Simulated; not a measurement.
Input:

Input:
```yaml
crystal:
  lattice:
    - [3.7481657158, 0.0, 0.0]
    - [0.0, 3.7481657158, 0.0]
    - [0.0, 0.0, 8.4360955339]
  atoms:
    - { symbol: Lu, position: [0.0, 0.5, 0.3689074476] }
    - { symbol: Lu, position: [0.5, 0.0, 0.6310925524] }
    - { symbol: Br, position: [0.5, 0.0, 0.1743009039] }
    - { symbol: Br, position: [0.0, 0.5, 0.8256990961] }
    - { symbol: O, position: [0.0, 0.0, 0.5] }
    - { symbol: O, position: [0.5, 0.5, 0.5] }
kpoints:
  mp_grid: { grid: [6, 6, 3] }
  band_path:
    path:
      - [[0.0, 0.0, 0.0], [0.0, 0.5, 0.0], [0.5, 0.5, 0.0], [0.0, 0.0, 0.0], [0.0, 0.0, 0.5], [0.0, 0.5, 0.5], [0.5, 0.5, 0.5], [0.0, 0.0, 0.5]]  # Γ-X-M-Γ-Z-R-A-Z
      - [[0.0, 0.5, 0.0], [0.0, 0.5, 0.5]]  # X-R
      - [[0.5, 0.5, 0.0], [0.5, 0.5, 0.5]]  # M-A
      - [VBM, CBM]
    npoints: 8
hamiltonian:
  xc: r2scan
  dispersion: d4
  pseudopotentials: { kind: paw }
magnetization: { noncollinear: true, spin_orbit: true }
scf:
  n_extra_bands: 12
  convergence: { dr2_threshold: 0.0000000001 }
  occupations: { method: gaussian, width: 0.01 }
checkpoint: { write: soc.run }
output: { eigenvalues: true }
```

Output (shortened):

```
Pseudopotential: Lu, paw_fr, valence charge 25
Pseudopotential: Br, paw_fr, valence charge 7
Pseudopotential: O, paw_fr, valence charge 6
Functional definition: r2SCAN
non-collinear run that drives no moment, with spin-orbit …
Crystal: 6 atoms, lattice volume = 118.517 Å³
Basis set: ecut = 500 eV, 3039 PW (Γ), exchange–correlation on 120×120×256 points (64 copies of the dense FFT grid, shifted against one another)
Bands: 88, of which v1, the nominal top of the filled ones, is band 76 counted from 1 (75 counted from 0)
Symmetry: 16 space group operations + 16 with time reversal
k-points: 20 of 108
Projection manifold: j_resolved (fully-relativistic pseudo-atomic orbitals)
SCF iter   1: F=—  HF=-36172.310143 eV  |F-HF|=—  |Δ(HF+E_count)|=         —  Δρ=7.92e-2  dr2=1.84e1  dr2_τ=1.65e-1  dr2_m=0.00e0 (ungated)  ethr=3.10e-3  |M|=0.00e0 ∫|m|=0.00e0 μB  |m|>n=0.0e0 m-floor=0.0e0 τ_xc=0.0e0  β_m=0.30  ⟨swp⟩=5.8  Hψ=4087  notcnv=0
preconditioner: auto → Resta (q_TF=auto, 2.534 Å⁻¹)
spin=Noncollinear: Resta preconditioning applied to the charge; magnetization (m_x, m_y, m_z) channels mix plain (no charge-response kernel on spin).
SCF iter   2: F=—  HF=-36169.488118 eV  |F-HF|=—  |Δ(HF+E_count)|=    2.82e0  Δρ=4.57e-2  dr2=5.94e0  dr2_τ=2.90e-2  dr2_m=0.00e0 (ungated)  ethr=3.10e-3  |M|=0.00e0 ∫|m|=0.00e0 μB  |m|>n=0.0e0 m-floor=0.0e0 τ_xc=0.0e0  β_m=0.43  ⟨swp⟩=3.0  Hψ=1887  notcnv=0  defer=134
SCF iter   3: F=—  HF=-36168.128910 eV  |F-HF|=—  |Δ(HF+E_count)|=    1.36e0  Δρ=2.23e-2  dr2=1.10e0  dr2_τ=8.11e-3  dr2_m=0.00e0 (ungated)  ethr=3.10e-3  |M|=0.00e0 ∫|m|=0.00e0 μB  |m|>n=0.0e0 m-floor=0.0e0 τ_xc=0.0e0  β_m=0.43  ⟨swp⟩=4.8  Hψ=1944  notcnv=0  defer=130
SCF iter   4: F=—  HF=-36167.847928 eV  |F-HF|=—  |Δ(HF+E_count)|=   2.81e-1  Δρ=9.92e-3  dr2=1.58e-1  dr2_τ=1.37e-3  dr2_m=0.00e0 (ungated)  ethr=1.45e-3  |M|=0.00e0 ∫|m|=0.00e0 μB  |m|>n=0.0e0 m-floor=0.0e0 τ_xc=0.0e0  β_m=0.72  ⟨swp⟩=3.9  Hψ=1969  notcnv=0  defer=132
SCF iter   5: F=—  HF=-36167.873820 eV  |F-HF|=—  |Δ(HF+E_count)|=   2.59e-2  Δρ=3.85e-3  dr2=1.97e-2  dr2_τ=7.29e-4  dr2_m=0.00e0 (ungated)  ethr=2.07e-4  |M|=0.00e0 ∫|m|=0.00e0 μB  |m|>n=0.0e0 m-floor=0.0e0 τ_xc=0.0e0  β_m=0.82  ⟨swp⟩=4.7  Hψ=1954  notcnv=0  defer=138
SCF iter   6: F=—  HF=-36167.867533 eV  |F-HF|=—  |Δ(HF+E_count)|=   6.29e-3  Δρ=7.98e-4  dr2=8.64e-4  dr2_τ=2.47e-5  dr2_m=0.00e0 (ungated)  ethr=2.59e-5  |M|=0.00e0 ∫|m|=0.00e0 μB  |m|>n=0.0e0 m-floor=0.0e0 τ_xc=0.0e0  β_m=0.91  ⟨swp⟩=3.8  Hψ=1518  notcnv=0  defer=136
SCF iter   7: F=—  HF=-36167.868060 eV  |F-HF|=—  |Δ(HF+E_count)|=   5.27e-4  Δρ=5.19e-4  dr2=3.95e-4  dr2_τ=1.13e-5  dr2_m=0.00e0 (ungated)  ethr=1.14e-6  |M|=0.00e0 ∫|m|=0.00e0 μB  |m|>n=0.0e0 m-floor=0.0e0 τ_xc=0.0e0  β_m=0.85  ⟨swp⟩=2.6  Hψ=1643  notcnv=0  defer=136
SCF iter   8: F=—  HF=-36167.867984 eV  |F-HF|=—  |Δ(HF+E_count)|=   7.53e-5  Δρ=1.81e-4  dr2=8.84e-5  dr2_τ=1.81e-6  dr2_m=0.00e0 (ungated)  ethr=5.20e-7  |M|=0.00e0 ∫|m|=0.00e0 μB  |m|>n=0.0e0 m-floor=0.0e0 τ_xc=0.0e0  β_m=0.82  ⟨swp⟩=2.0  Hψ=1412  notcnv=0  defer=136
SCF iter  14: F=-36167.868251 eV  HF=-36167.868251 eV  |F-HF|=7.28e-12  |Δ(HF+E_count)|=  7.28e-11  Δρ=1.07e-7  dr2=9.81e-12  dr2_τ=5.35e-13  dr2_m=0.00e0 (ungated)  ethr=1.00e-12  |M|=0.00e0 ∫|m|=0.00e0 μB  |m|>n=0.0e0 m-floor=0.0e0 τ_xc=0.0e0  ⟨swp⟩=13.0  Hψ=4076  notcnv=0
SCF 1 converged in 14 iterations: F = -36167.868251 eV  dr2 = 9.81e-12
NSCF: frozen V_eff on 40 k-points
NSCF: frozen V_eff on 40 k-points
NSCF: frozen V_eff on 40 k-points
NSCF: frozen V_eff on 22 k-points
NSCF: frozen V_eff on 7 k-points
NSCF: frozen V_eff on 5 k-points
NSCF: frozen V_eff on 5 k-points
NSCF: frozen V_eff on 5 k-points
NSCF: frozen V_eff on 5 k-points
NSCF: frozen V_eff on 84 k-points
SCF converged after 14 iterations
Magnetization: |M| = 0.0000 μB,  M = (+0.0000, +0.0000, +0.0000) μB
Absolute magnetization: 0.0000 μB (∫|m|)
  site 0: m = (+0.0000, +0.0000, +0.0000) μB, |m| = 0.0000 μB  (R = 0.90 Å)
  site 1: m = (+0.0000, +0.0000, +0.0000) μB, |m| = 0.0000 μB  (R = 0.90 Å)
  site 2: m = (+0.0000, +0.0000, +0.0000) μB, |m| = 0.0000 μB  (R = 1.29 Å)
  site 3: m = (+0.0000, +0.0000, +0.0000) μB, |m| = 0.0000 μB  (R = 1.29 Å)
  site 4: m = (+0.0000, +0.0000, +0.0000) μB, |m| = 0.0000 μB  (R = 0.90 Å)
  site 5: m = (+0.0000, +0.0000, +0.0000) μB, |m| = 0.0000 μB  (R = 0.90 Å)
Free energy (F): -36167.868251 eV
Harris-Foulkes:  -36167.868251 eV  (|F-HF|=7.28e-12)
Internal energy: -36167.868251 eV  (E = F + TS)
E sigma→0 (E₀):  -36167.868251 eV
Fermi energy:    10.212736 eV
--- Per-component energies (eV) ---
  E_band       = -173.986394
  E_kinetic    = 1466.580247
  E_local      = -21802.081944  (includes V_loc(G=0)·N_el)
  E_nonlocal   = 1374.365437
  E_hartree    = 9565.271055
  E_xc         = -1082.347531
  E_vxc        = -1031.094632  (∫ρ·V_xc dr)
  E_paw        = -19570.953713  (= ΣΔE_a)
  E_vpaw       = 630.931550  (= ΣTr[D̂ρ^β])
  E_aug_tail   = 0.001983  (compensation charges beyond the density's cutoff)
  E_vtau       = 56.768616  (kinetic-family band-sum trace: ∫τ·v_τ [+ j·A + Jᵃ·Aᵃ] dr)
  E_ewald      = -6119.162645
  E_disp       = -0.506305  (pairwise vdW)
  E_core_change = 0.965166  (= ΣΔE_core)
  E_smearing   =  0.000000  (= −TS)
  E_closure    = 0.000000  (closes the sum)
  Σ components = -36167.868251   (vs F -36167.868251, Δ=0.00e0)
  [band-id]    e_kinetic+e_local+e_nonlocal+2·e_hartree+e_vxc+e_vpaw+e_augmentation_tail+e_vtau = -173.986633   (vs E_band -173.986394, Δ=-2.39e-4)
--- Band table (eV; the first three rows and the last of 20) ---
  k-point 0: bands = ["-47.4241", "-47.4241", "-47.3965", "-47.3965", "-22.5752", "-22.5752", "-22.4335", "-22.4335", "-16.1858", "-16.1858", "-15.7365", "-15.7365", "-15.6299", "-15.6299", "-15.5265", "-15.5265", "-9.8923", "-9.8923", "-9.4796", "-9.4796", …
  k-point 1: bands = ["-47.4241", "-47.4241", "-47.3965", "-47.3965", "-22.5751", "-22.5751", "-22.4335", "-22.4335", "-16.1857", "-16.1857", "-15.7365", "-15.7365", "-15.6300", "-15.6300", "-15.5265", "-15.5265", "-9.8909", "-9.8909", "-9.4796", "-9.4796", …
  k-point 2: bands = ["-47.4211", "-47.4211", "-47.3972", "-47.3972", "-22.5756", "-22.5756", "-22.4515", "-22.4515", "-16.1912", "-16.1912", "-15.8086", "-15.8086", "-15.6418", "-15.6418", "-15.5608", "-15.5608", "-9.7746", "-9.7746", "-9.3948", "-9.3948", …
  k-point 19: bands = ["-47.4012", "-47.4012", "-47.4012", "-47.4012", "-22.5753", "-22.5753", "-22.5753", "-22.5753", "-16.2423", "-16.2423", "-16.2423", "-16.2423", "-15.7356", "-15.7356", "-15.7356", "-15.7356", "-8.9472", "-8.9472", "-8.9472", "-8.9472", …
```

Cost: around 13 core-minutes (rough) on shared cores.

Space group P4/nmm. A phase with this formula and space group has been measured at room temperature (as given in COD 2214421: Acta Crystallographica Section E 63, i156 (2007)). Symmetry was held in the r²SCAN+D4 relaxation; its stability against distortions is not shown here.

Potentials: the later of the program's two PAW sets.

The program is a plane-wave DFT code.
